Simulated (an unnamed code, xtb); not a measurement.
**Relative energy of two structures of C3FO−**

We compare a, a singlet given by its coordinates, with b, `[C-]#CC(=O)F`, a singlet. Both are isolated ions in the gas phase, relaxed with BLYP-D3(BJ)/def2-SVPD.

a (Å):

```xyz
5

C     0.0949   -0.5520    0.2406
C     1.2261    0.0809    0.6899
C    -0.8338   -0.6436   -0.6499
F     1.6650   -0.5549    1.9381
O    -1.7619   -0.8431   -1.4085
```

Close contacts (Å): C1–C2 1.37, C1–C3 1.29, C2–F4 1.47, C3–O5 1.22.

b (Å):

| atom | x (Å) | y (Å) | z (Å) |
| --- | --- | --- | --- |
| C | -0.3578 | 0.8948 | 3.7589 |
| C | -0.0116 | 1.8038 | 2.9490 |
| C | 0.3445 | 2.8310 | 2.0684 |
| F | 1.4489 | 2.4330 | 1.1967 |
| O | -0.0695 | 3.9613 | 1.8860 |

Q: Which of the two would you expect CCSD(T)/def2-SVPD electronic energies to favour?

A: Structure b; the calculation gives E(b) − E(a) = −24.8 kcal/mol.

Level by level:

```
                level               geometry  E(b) − E(a) (kcal/mol)  departure from the last row (kcal/mol)  job, with rough time for the two
             GFN2-xTB               GFN2-xTB                      −8.8                                   +16.0                      optimisation
            HF/STO-3G               GFN2-xTB                     −23.1                                    +1.7               single point, 0.2 s
  r2SCAN-D4/def2-SVPD               GFN2-xTB                     −21.8                                    +2.9               single point, 2.7 s
BLYP-D3(BJ)/def2-SVPD  BLYP-D3(BJ)/def2-SVPD                     −17.8                                    +7.0                optimisation, 14 s
         HF/def2-SVPD  BLYP-D3(BJ)/def2-SVPD                     −27.5                                    −2.7           part of the CCSD(T) run
        MP2/def2-SVPD  BLYP-D3(BJ)/def2-SVPD                     −26.2                                    −1.4           part of the CCSD(T) run
    CCSD(T)/def2-SVPD  BLYP-D3(BJ)/def2-SVPD                     −24.8                                                        single point, 19 s
```

None of the levels shown reverses the order. The largest departure from CCSD(T)/def2-SVPD is that of GFN2-xTB, 16.0 kcal/mol. MP2 in a larger basis moves the difference by +0.8 kcal/mol, a step that isn't added because spin contamination makes open-shell MP2 unreliable in this search.

With harmonic frequencies from BLYP-D3(BJ)/def2-SVPD (ideal gas, rigid rotor, one conformer each, 200 K, 1 atm): the zero-point term adds +0.7 kcal/mol; ΔH is −24.2 and ΔG −24.1 kcal/mol.

The T1 diagnostic of structures a and b is large, so the coupled-cluster value is less sure. The correlated steps freeze 5 core orbitals. Run with the unnamed code, xtb 6.7.1; the last row on 2 threads of Arm Neoverse V1 on a shared host.
